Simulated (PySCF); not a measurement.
Input for PySCF: R-MP2/6-31G* on NaF, 2S+1 = 1, a spin state set in the input, which need not be the lowest, a point of a bond scan (R = 1.788 Å).

```python
from pyscf import gto, scf, dft, mp
from pyscf.data.elements import chemcore

mol = gto.M(
    atom='''
    F     0.00000000    0.00000000    0.00000000
    Na    0.00000000    0.00000000    1.78810900
    ''',
    basis='6-31g*',
    cart=True,
    charge=0, spin=0, verbose=3, max_memory=1800)
mf = scf.RHF(mol)
mf.conv_tol = 1e-8
mf.max_cycle = 100
mf.kernel()
if not mf.converged:
    mf = mf.newton().run(mf.mo_coeff, mf.mo_occ)
pt = mp.MP2(mf, frozen=chemcore(mol)).run()
```

The log:

```
converged SCF energy = -261.298940295769
E(RMP2) = -261.490948691527  E_corr = -0.192008395758085
E(SCS-RMP2) = -261.482342896165  E_corr = -0.183402600395895
```

Self-consistency was reached.

Cost: about 0.6 core-seconds (a rough figure).
